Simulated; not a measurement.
Input file:

```yaml
crystal:
  periodic: [false, false, false]
  atoms:
    - {symbol: Si, position_ang: [0.000000, 0.000000, 0.000000]}
    - {symbol: Br, position_ang: [0.000000, 0.000000, 2.143900]}
basis:
  gaussian: {orbitals: 6-31G}
total_charge: 1
correlation: {method: sc_nevpt2, electrons: valence, active_space: {window: {electrons: 2, orbitals: 2}, states: [{multiplicity: 1, weights: [1, 1]}], root: 5}}
accuracy: high
```

```sh
$ dft run in.yaml --threads 1 --pin off --events-out ev --progress --plain --max-ram 2393MiB
```

Q: One thing in this input was set wrong on purpose, beside settings that are merely unusual. What is the gravest fault, and what does the program do?

A: Root beyond the states. How the run ends: refused.
```
Error: the active space averages no state 5, counted from zero
```

Cost: the calculation behind this (2 atoms in its input) lasted 0.03 s of wall time on one thread of Arm Neoverse V1. The host was shared, so the time is rough. The program was a development build.
